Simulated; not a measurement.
Geometry optimisation, RKS B3LYP-D4/6-31G*.

Input:

```yaml
crystal:
  periodic: [false, false, false]
  atoms:
    - { symbol: O, position_ang: [-0.07553, 0.01329, 1.82205] }
    - { symbol: C, position_ang: [-0.02522, 0.00575, 0.63953] }
    - { symbol: C, position_ang: [0.02633, -0.00412, -0.63948] }
    - { symbol: O, position_ang: [0.07442, -0.01492, -1.8221] }
basis:
  gaussian: { orbitals: "6-31G*" }
hamiltonian:
  xc: b3lyp
  dispersion: d4
relax:
  f_tol: 0.02
  max_steps: 40
scf:
  lower_state_search: "off"
```

Launched with:

```bash
$ dft run input.yaml --threads 1 --pin off --max-ram 2048MiB --backend cpu --events-out ev --progress --plain --runs-dir out
```

Q: Where does it end, and by what steps?

A: The forces met the threshold. The force dipped under the threshold on the way, but the program's further checks kept it going. After 23 steps the energy has fallen by 2.443 eV; C3 moved furthest, 1.04 Å. Parted: C2–C3.

```csv
step,energy less start (eV),largest force component (eV/Å),accepted
0,0.0000,1.197,yes
1,-0.0193,0.100,yes
2,-0.0194,0.009,yes
3,-0.0194,0.009,yes
4,-0.0195,0.021,yes
5,-0.0197,0.164,yes
6,-0.0225,0.228,yes
7,-0.0330,0.409,yes
8,-0.1083,1.262,yes
9,-0.4290,1.839,yes
10,-0.5519,5.098,yes
11,-0.9940,2.937,yes
12,-1.0031,2.930,yes
13,-1.6210,2.967,yes
14,-2.1176,1.202,yes
15,-2.3487,0.793,yes
16,-2.4035,0.347,yes
17,-2.4282,0.218,yes
18,-2.4320,0.054,yes
19,-2.4349,0.544,yes
20,-2.4408,0.014,yes
21,-2.4361,0.864,no
22,-2.4414,0.145,yes
23,-2.4426,0.008,yes
```

```xyz
4
Properties=species:S:1:pos:R:3
O -0.041 0.117 2.296
C 0.464 -0.428 1.435
C -0.570 0.276 -1.441
O 0.147 0.034 -2.290
```

Time of the run: 26 s on 1 CPU thread of a shared host.
